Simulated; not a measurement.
**Redistribution: C3H7N + C4H10S → C3H6S + C4H11N**

Species: C3H7N (allylamine) `C=CCN`, singlet; C4H10S (isobutyl mercaptan) `CC(C)CS`, singlet; C3H6S (allyl mercaptan) `C=CCS`, singlet; C4H11N (isobutylamine) `CC(C)CN`, singlet. The partners trade NH2 for SH; both sit on C, so the bond types are kept.

Shapes, held fixed at every level: PBE0-D4/def2-TZVP. Flexible molecules stand in one conformer, not always the lowest. Programs: an electronic-structure code. Electronic energies: no zero-point or thermal term.

```tsv
level	kind	ΔE (kJ/mol)	less CCSD(T)/CBS estimate
PBE-D4/def2-TZVPP	GGA	-9.1	-3.6
r2SCAN-D4/def2-TZVPP	meta-GGA	-8.6	-3.1
B3LYP-D4/def2-TZVPP	global hybrid	-7.8	-2.3
PBE0-D4/def2-TZVPP	global hybrid	-7.8	-2.3
wB97M-V/def2-TZVPP	range-separated hybrid	-6.7	-1.2
MP2/def2-TZVPP	perturbation theory	-5.8	-0.3
CCSD(T)/CBS estimate	coupled cluster or CI	-5.5	0.0
```

The highest level, CCSD(T)/CBS estimate, gives ΔE = -5.5 kJ/mol; the levels span -9.1 to -5.5. The column of differences is taken from that level and isn't an error. No measured value is set beside it here. The CBS estimate extrapolates MP2 from def2-TZVPP and def2-QZVPP and adds CCSD(T) − MP2 in the triple-zeta set, cores frozen.

Cost: 27 of the runs behind this (inputs of 10 to 16 atoms) needed 1.9 s to 16 min of wall time each (median 6.5 s), on 2 to 4 threads of Arm Neoverse V1 (where recorded). Some hosts were shared with other jobs. The program was a development build.
